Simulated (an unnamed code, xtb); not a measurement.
**Relative energy of two structures of C3HO−**

We compare I, `[CH-]=C=C=O`, a singlet, with II, a singlet given by its coordinates. Both are isolated ions in the gas phase, relaxed with r2SCAN-D4/def2-SVPD.

I (Å):

```xyz
5

C    -0.5561   -1.6265   -1.2497
C     0.1709   -0.6768   -1.8803
C     0.3807    0.3857   -2.5948
O     0.8901    1.3047   -3.2080
H     0.1460   -2.3495   -0.7509
```

II (Å):

```yaml
atoms:
  - { symbol: C, position_ang: [-0.0811, -0.9752, -0.2058] }
  - { symbol: C, position_ang: [0.5536, 0.2216, 0.0803] }
  - { symbol: C, position_ang: [-0.8317, 0.1924, -0.3693] }
  - { symbol: O, position_ang: [1.5494, 0.8654, 0.4457] }
  - { symbol: H, position_ang: [-0.1802, -2.0719, -0.3120] }
```

Close contacts (Å): C1–C2 1.38, C1–C3 1.40, C2–C3 1.46, C2–O4 1.24, C1–H5 1.11.

Energies in hartree; the thermal terms are from r2SCAN-D4/def2-SVPD harmonic frequencies (ideal gas, rigid rotor, one conformer each, 298.15 K, 1 atm) and include the zero-point energy:

|  | I | II |
| --- | --- | --- |
| E, CCSD(T)/def2-SVPD | −189.407229 | −189.421704 |
| E, MP2/def2-SVPD | −189.362218 | −189.381368 |
| E, MP2/def2-TZVPPD | −189.684533 | −189.701651 |
| zero-point energy | 0.022594 | 0.024943 |
| H(298 K) − E | 0.028003 | 0.029372 |
| G(298 K) − E | −0.002764 | −0.000228 |

Question: Correct the CCSD(T) difference for the basis set by the MP2 change, then work out ΔE, ΔE₀, ΔH and ΔG for I → II in kJ/mol (1 Eh = 2625.50 kJ/mol) and the equilibrium ratio [II]/[I].

Answer: 1. Differences II − I: CCSD(T) −0.014475, MP2 in the small set −0.019150, MP2 in the large set −0.017118 Eh.
2. ΔE = −0.014475 + (−0.017118 − (−0.019150)) = −0.012443 Eh = −32.67 kJ/mol.
3. ΔE₀ = ΔE + ΔZPE = −0.012443 + (+0.002349) Eh = −26.50 kJ/mol.
4. ΔH = ΔE + (+0.001369) Eh = −29.07 kJ/mol.
5. ΔG = ΔE + (+0.002536) Eh = −26.01 kJ/mol, so ΔS = (ΔH − ΔG)/T = −10.3 J/(mol K).
6. kT = 0.9442 mEh, so K = [II]/[I] = exp(−ΔG/kT) = exp(+10.49) ≈ 3.6 × 10^4.

Structure II is favoured at this temperature. An error of 4 kJ/mol in ΔG would change K by a factor of 5. Large T1 diagnostics make the coupled-cluster value less sure. Mirror images and further conformers aren't counted.

Other levels gave ΔE = −8.7 (GFN2-xTB); −60.5 (HF/STO-3G, GFN2-xTB geometries); −34.0 (r2SCAN-D4/def2-SVPD//GFN2-xTB); −33.7 (r2SCAN-D4/def2-SVPD); −68.7 (HF/def2-SVPD); −50.3 (MP2/def2-SVPD); −38.0 (CCSD(T)/def2-SVPD) kJ/mol. The correlated steps freeze 4 core orbitals. Programs: unnamed code, xtb 6.7.1.

Wall-clock times with 5 atoms in the input: unnamed code (12 runs), 0.27 to 92 s each. They ran on one thread of Intel Xeon at 2.5 GHz (Skylake/Cascade Lake). Each time covers all that its run computed. The hosts were shared with other jobs. The unnamed code was a development build.
